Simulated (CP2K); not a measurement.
# PBE0/6-31G(d) (spherical functions) run of C4H6O2 (methyl acrylate)

What is the energy change on altering one bond length of C4H6O2 (methyl acrylate) at PBE0/6-31G* (spherical functions)? 

The calculation is run with CP2K 2026.2.

1 further run of the same task is left out (it didn't finish).

### Step 1. The molecule

C4H6O2 has 12 atoms, charge 0, and is taken as a singlet. SMILES: `C=CC(=O)OC`. The shape is that of a PBE0-D4/def2-TZVP optimisation. This is one conformer, not always the lowest.

Bond lengths: C1–C2 1.325 Å, C2–C3 1.478 Å, C3–O4 1.203 Å, C3–O5 1.341 Å, O5–C6 1.423 Å, C1–H7 1.084 Å, C1–H8 1.083 Å, C2–H9 1.084 Å, C6–H10 1.091 Å, C6–H11 1.088 Å, C6–H12 1.091 Å. Some angles: C1–C2–C3 120.5°, C2–C3–O4 125.8°, C2–C3–O5 110.7°, O4–C3–O5 123.5°, C3–O5–C6 115.1°, C1–C2–H9 122.5°, C3–C2–H9 117.0°, C2–C1–H7 120.1°, C2–C1–H8 121.6°, O5–C6–H10 110.6°.

### Step 2. A single-point energy at PBE0/6-31G(d) (spherical functions)

The input, qs.inp:

```
&GLOBAL
   PROJECT_NAME qs
   RUN_TYPE ENERGY
   PRINT_LEVEL MEDIUM
&END GLOBAL

&FORCE_EVAL
   METHOD Quickstep
   &DFT
      BASIS_SET_FILE_NAME ./6_31gs.basis
      POTENTIAL_FILE_NAME POTENTIAL
      &QS
         METHOD GAPW
         EPS_DEFAULT 1.0E-10
      &END QS
      &MGRID
         CUTOFF 280
         REL_CUTOFF 50
         NGRIDS 4
      &END MGRID
      &POISSON
         PERIODIC NONE
         POISSON_SOLVER MULTIPOLE
      &END POISSON
      &SCF
         SCF_GUESS ATOMIC
         EPS_SCF 1.0E-07
         MAX_SCF 150
         ADDED_MOS 3
         &DIAGONALIZATION
            ALGORITHM STANDARD
         &END DIAGONALIZATION
         &MIXING
            METHOD DIRECT_P_MIXING
            ALPHA 0.4
         &END MIXING
      &END SCF
      &XC
         &XC_FUNCTIONAL
            &HYB_GGA_XC_PBEH
            &END HYB_GGA_XC_PBEH
         &END XC_FUNCTIONAL
         &HF
            FRACTION 0.25
            &SCREENING
               EPS_SCHWARZ 1.0E-10
            &END SCREENING
            &MEMORY
               MAX_MEMORY 1050
            &END MEMORY
         &END HF
      &END XC
      &PRINT
         &MOMENTS
            PERIODIC F
            REFERENCE COM
            MAX_MOMENT 1
         &END MOMENTS
         &MO ON
            ENERGIES T
            OCCUPATION_NUMBERS T
            NDIGITS 6
            &EACH
               QS_SCF 0
            &END EACH
            ADD_LAST NUMERIC
         &END MO
         &LOWDIN ON
         &END LOWDIN
         &HIRSHFELD OFF
         &END HIRSHFELD
         &MO_MOLDEN ON
            NDIGITS 8
         &END MO_MOLDEN
      &END PRINT
   &END DFT
   &SUBSYS
      &CELL
         ABC 12.7 11.1 9
         PERIODIC NONE
      &END CELL
      &COORD
         C      4.061950     6.727000     4.677450
         C      5.352350     6.622100     4.961650
         C      6.118050     5.427000     4.548350
         O      5.677250     4.481900     3.947850
         O      7.397950     5.527800     4.934950
         C      8.223350     4.423700     4.583950
         H      3.557850     5.932900     4.137650
         H      3.484750     7.594900     4.971950
         H      5.894250     7.391700     5.498850
         H      8.248650     4.292300     3.501150
         H      9.215250     4.660200     4.962550
         H      7.849450     3.505100     5.038750
      &END COORD
      &KIND C
         BASIS_SET 6-31Gs
         POTENTIAL ALL
         LEBEDEV_GRID 194
         RADIAL_GRID 100
      &END KIND
      &KIND O
         BASIS_SET 6-31Gs
         POTENTIAL ALL
         LEBEDEV_GRID 194
         RADIAL_GRID 100
      &END KIND
      &KIND H
         BASIS_SET 6-31Gs
         POTENTIAL ALL
         LEBEDEV_GRID 194
         RADIAL_GRID 100
      &END KIND
   &END SUBSYS
&END FORCE_EVAL
```

Launch:

```
$ OMP_NUM_THREADS=1 cp2k.psmp -i qs.inp -o qs.out
```

Standard output:

```text
CP2K| version string:                                       CP2K version 2026.2
[...]
 GLOBAL| Method name                                                        CP2K
[...]
 GLOBAL| Run type                                                         ENERGY
[...]
 DFT| Spin restricted Kohn-Sham (RKS) calculation                            RKS
 DFT| Multiplicity                                                             1
[...]
 DFT| Charge                                                                   0
[...]
 FUNCTIONAL| HYB_GGA_XC_PBEH:
[...]
 QS| Method:                                                                GAPW
[...]
 QS| Density cutoff [a.u.]:                                                140.0
[...]
 QS| Relative density cutoff [a.u.]:                                        25.0
[...]
                             - Atoms:                                         12
[...]
                             - Spherical basis functions:                     96
[...]
 Number of electrons:                                                         46
[...]
     1 P_Mix/Diag. 0.40E+00    5.0     0.62141898      -307.3643607621 -3.07E+02
[...]
    16 DIIS/Diag.  0.13E-06    1.7     0.00000006      -306.1105224530 -4.55E-13
  *** SCF run converged in    16 steps ***
[...]
  Overlap energy of the core charge distribution:               0.00001372599287
  Self energy of the core charge distribution:               -270.73407068515826
  Core Hamiltonian energy:                                    -39.09480252906771
  Hartree energy:                                              92.35033898777769
  Exchange-correlation energy:                                -12.94513936252308
  Hartree-Fock Exchange energy:                                -9.83135967323632
[...]
                     Mulliken Population Analysis
 #  Atom  Element  Kind  Atomic population                           Net charge
       1     C        1          6.355873                             -0.355873
       2     C        1          6.187551                             -0.187551
       3     C        1          5.405326                              0.594674
       4     O        2          8.462543                             -0.462543
       5     O        2          8.471696                             -0.471696
       6     C        1          6.288339                             -0.288339
       7     H        3          0.790776                              0.209224
       8     H        3          0.812673                              0.187327
       9     H        3          0.807767                              0.192233
      10     H        3          0.803761                              0.196239
      11     H        3          0.809597                              0.190403
      12     H        3          0.804099                              0.195901
[...]
  Dipole moment [Debye]
    X=  0.7470841E+00 Y=  0.1048596E+01 Z=  0.7347193E+00  Total=      1.4823970
 ENERGY| Total FORCE_EVAL ( QS ) energy [hartree]           -306.110522452980376
[...]
```

Run time: 31 s. Hardware: 1 thread of Arm Neoverse V1, shared host; peak memory 0.73 GiB.

### Step 3. The distorted shape at the same level

The input, gas.inp:

```
&GLOBAL
 PROJECT gas
 RUN_TYPE ENERGY
 PRINT_LEVEL MEDIUM
&END GLOBAL

&FORCE_EVAL
 METHOD Quickstep
 &DFT
  BASIS_SET_FILE_NAME ./6_31gs.basis
  POTENTIAL_FILE_NAME POTENTIAL
  CHARGE 0
  MULTIPLICITY 1
  # Quickstep
  &QS
   METHOD GAPW
   EPS_DEFAULT 1.0E-10
  &END QS
  # plane-wave cutoff in Ry
  &MGRID
   CUTOFF 280
   REL_CUTOFF 50
   NGRIDS 4
  &END MGRID
  &POISSON
   PERIODIC NONE
   POISSON_SOLVER MULTIPOLE
  &END POISSON
  # self-consistent field
  &SCF
   SCF_GUESS ATOMIC
   EPS_SCF 1.0E-07
   MAX_SCF 100
   ADDED_MOS 5
   &DIAGONALIZATION
    ALGORITHM STANDARD
   &END DIAGONALIZATION
   &MIXING
    METHOD DIRECT_P_MIXING
    ALPHA 0.4
   &END MIXING
  &END SCF
  # functional
  &XC
   &XC_FUNCTIONAL
    &HYB_GGA_XC_PBEH
    &END HYB_GGA_XC_PBEH
   &END XC_FUNCTIONAL
   # exact exchange
   &HF
    FRACTION 0.25
    &SCREENING
     EPS_SCHWARZ 1.0E-10
     SCREEN_ON_INITIAL_P F
    &END SCREENING
    &INTERACTION_POTENTIAL
     POTENTIAL_TYPE COULOMB
    &END INTERACTION_POTENTIAL
    &MEMORY
     MAX_MEMORY 1050
    &END MEMORY
   &END HF
  &END XC
  # extra output
  &PRINT
   &MOMENTS
    PERIODIC F
    REFERENCE COM
    MAX_MOMENT 1
   &END MOMENTS
   &MO ON
    ENERGIES T
    OCCUPATION_NUMBERS T
    NDIGITS 6
    &EACH
     QS_SCF 0
    &END EACH
    ADD_LAST NUMERIC
   &END MO
   &LOWDIN ON
   &END LOWDIN
   &HIRSHFELD OFF
   &END HIRSHFELD
  &END PRINT
 &END DFT
 # atoms, cell and kinds
 &SUBSYS
  &CELL
   ABC [angstrom] 12.7 11.1 9
   PERIODIC NONE
  &END CELL
  &COORD
   C     -2.122274     1.315277     0.123283
   C     -0.831874     1.210377     0.407483
   C     -0.066174     0.015277    -0.005817
   O     -0.573100    -1.071600    -0.696400
   O      1.213726     0.116077     0.380783
   C      2.039126    -0.988023     0.029783
   H     -2.626374     0.521177    -0.416517
   H     -2.699474     2.183177     0.417783
   H     -0.289974     1.979977     0.944683
   H      2.064426    -1.119423    -1.053017
   H      3.031026    -0.751523     0.408383
   H      1.665226    -1.906623     0.484583
  &END COORD
  &TOPOLOGY
   &CENTER_COORDINATES
   &END CENTER_COORDINATES
  &END TOPOLOGY
  &KIND C
   BASIS_SET 6-31Gs
   POTENTIAL ALL
   LEBEDEV_GRID 194
   RADIAL_GRID 100
  &END KIND
  &KIND O
   BASIS_SET 6-31Gs
   POTENTIAL ALL
   LEBEDEV_GRID 194
   RADIAL_GRID 100
  &END KIND
  &KIND H
   BASIS_SET 6-31Gs
   POTENTIAL ALL
   LEBEDEV_GRID 194
   RADIAL_GRID 100
  &END KIND
 &END SUBSYS
&END FORCE_EVAL
```

Launch:

```
$ OMP_NUM_THREADS=1 cp2k.psmp -i gas.inp -o gas.out
```

Standard output, shortened:

```text
CP2K| version string:                                       CP2K version 2026.2
[...]
 GLOBAL| Method name                                                        CP2K
[...]
 GLOBAL| Run type                                                         ENERGY
[...]
 DFT| Spin restricted Kohn-Sham (RKS) calculation                            RKS
 DFT| Multiplicity                                                             1
[...]
 DFT| Charge                                                                   0
[...]
 FUNCTIONAL| HYB_GGA_XC_PBEH:
[...]
 QS| Method:                                                                GAPW
[...]
 QS| Density cutoff [a.u.]:                                                140.0
[...]
 QS| Relative density cutoff [a.u.]:                                        25.0
[...]
                             - Atoms:                                         12
[...]
                             - Spherical basis functions:                     96
[...]
 Number of electrons:                                                         46
[...]
     1 P_Mix/Diag. 0.40E+00    4.9     0.58817375      -307.0679676916 -3.07E+02
[...]
    17 DIIS/Diag.  0.96E-07    1.6     0.00000003      -306.0785118257  3.41E-13
  *** SCF run converged in    17 steps ***
[...]
  Overlap energy of the core charge distribution:               0.00001150372525
  Self energy of the core charge distribution:               -270.73407068515826
  Core Hamiltonian energy:                                    -39.55670171158587
  Hartree energy:                                              92.77351059557972
  Exchange-correlation energy:                                -12.85361503211504
  Hartree-Fock Exchange energy:                                -9.79207474731473
[...]
                     Mulliken Population Analysis
 #  Atom  Element  Kind  Atomic population                           Net charge
       1     C        1          6.343394                             -0.343394
       2     C        1          6.182436                             -0.182436
       3     C        1          5.396005                              0.603995
       4     O        2          8.556594                             -0.556594
[...]
  Dipole moment [Debye]
    X=  0.1043470E+01 Y=  0.1660935E+01 Z=  0.1128276E+01  Total=      2.2628608
 ENERGY| Total FORCE_EVAL ( QS ) energy [hartree]           -306.078511825655653
[...]
```

Wall time 32 s (1 thread of Arm Neoverse V1, shared host); peak memory 0.73 GiB.

### Step 4. What came out

At PBE0/6-31G* (spherical functions):

| quantity | value |
| --- | --- |
| first shape: total energy | -306.11052 Eh |
| first shape: dipole moment | 1.48 D |
| first shape: HOMO energy | -7.76 eV |
| first shape: LUMO energy | -0.95 eV |
| first shape: HOMO–LUMO gap | 6.81 eV |
| distorted shape: total energy | -306.07851 Eh |
| distorted shape: dipole moment | 2.26 D |
| distorted shape: HOMO energy | -7.29 eV |
| distorted shape: LUMO energy | -1.48 eV |
| distorted shape: HOMO–LUMO gap | 5.81 eV |
| energy change with the C3–O4 bond stretched from 1.203 to 1.384 Å | 0.871 eV |

With the C3–O4 bond stretched from 1.203 to 1.384 Å the energy rises by 0.87 eV (84.0 kJ/mol). The first shape isn't relaxed at this level, so the change isn't measured from a minimum.
